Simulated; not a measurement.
The gradient vanishes at this geometry of [C2H]+.

```xyz
3

C      1.3223     0.0959     0.0458
C     -0.1121    -0.0082    -0.0038
H     -1.2102    -0.0877    -0.0420
```
Charge +1, spin multiplicity 1.

**Question.** Minimum or saddle, according to frozen-core full CI/6-31G, restricted?

**Answer.** Saddle of order 2, 1152i, 1152i cm⁻¹. Modes (cm⁻¹): 1152i, 1152i, 1215, 3146. The lowest imaginary mode moves mainly H3. Stepping along it and relaxing lowers the energy by 0.56 eV: the bonds are kept (that point against this one: C–C 1.34 against 1.44 Å; sorted bond angles differing by up to 48°), and the point group is then Cs (minimum). Full CI is exact only within this basis and frozen core, and gives the lowest state of the symmetry of its starting determinant.
